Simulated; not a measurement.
A nudged elastic band was laid between two geometries of AlCl$_{2}$H (4 atoms, charge 0, multiplicity 1).

All numbers below come from an electronic-structure code, RKS PBE-D4/def2-SVPD.

```json
{"movable images": "9", "climbing image": "yes", "spring": "5.0 eV/Å²", "optimiser": "quadratic models (default)", "start path": "through a guess of the saddle point", "force threshold": "0.05 eV/Å", "iteration limit": "60", "end points": "relaxed"}
```

First end point:

```xyz
4
Properties=species:S:1:pos:R:3
Al 0.319 0.000 0.348
H 0.088 0.000 1.904
Cl 2.274 0.000 -0.464
Cl -1.315 0.000 -0.999
```

Last end point:

```xyz
4
Properties=species:S:1:pos:R:3
Al -0.597 0.000 -0.196
H 1.667 0.000 0.752
Cl 2.894 0.000 1.260
Cl -2.598 0.000 -1.026
```

(1) Which bonds break or form, and what moves?

(2) Give the energies along the band, and the barrier.

(3) What is the geometry of the highest image?

(4) What are the harmonic wavenumbers there?

## Answers

(1) Bonds broken: Al1–H2, Al1–Cl3. Bonds formed: H2–Cl3. AlCl2H becomes AlCl + ClH.

(2) It converged. The highest image is number 5 of 0 to 10, 242.5 kJ/mol above the first end and 57.2 kJ/mol above the last; the last end lies 185.3 kJ/mol above the first. A vibrational analysis at the climbing image gives one clearly imaginary mode, 855i cm⁻¹: a first-order saddle point. The orbitals stay closed-shell, which can raise the energy where a bond breaks towards radicals; this wasn't checked here.

| image | path coordinate (Å) | energy (kJ/mol) | Al1–H2 (Å) | Al1–Cl3 (Å) | H2–Cl3 (Å) |
| --- | --- | --- | --- | --- | --- |
| 0 | 0.00 | 0.0 | 1.57 | 2.12 | 3.22 |
| 1 | 0.31 | 13.0 | 1.57 | 2.11 | 2.93 |
| 2 | 0.63 | 53.5 | 1.57 | 2.13 | 2.60 |
| 3 | 0.94 | 123.9 | 1.57 | 2.20 | 2.26 |
| 4 | 1.25 | 206.0 | 1.61 | 2.36 | 1.96 |
| 5 | 1.56 | 242.5 | 1.72 | 2.55 | 1.67 |
| 6 | 2.11 | 200.2 | 2.20 | 3.05 | 1.35 |
| 7 | 2.65 | 192.0 | 2.41 | 3.51 | 1.33 |
| 8 | 3.19 | 189.2 | 2.41 | 3.66 | 1.33 |
| 9 | 3.73 | 186.7 | 2.43 | 3.74 | 1.33 |
| 10 | 4.28 | 185.3 | 2.45 | 3.78 | 1.33 |

(3) 
```xyz
4
Properties=species:S:1:pos:R:3
Al -0.398 0.000 0.554
H 1.079 0.000 1.431
Cl 2.118 0.000 0.120
Cl -1.433 0.000 -1.317
```

(4) 855i, 93, 315, 368, 497, 1408 cm⁻¹.

Time of the run: 98 s on 2 threads of Arm Neoverse V1, with other jobs on the host, peak memory 0.15 GiB.
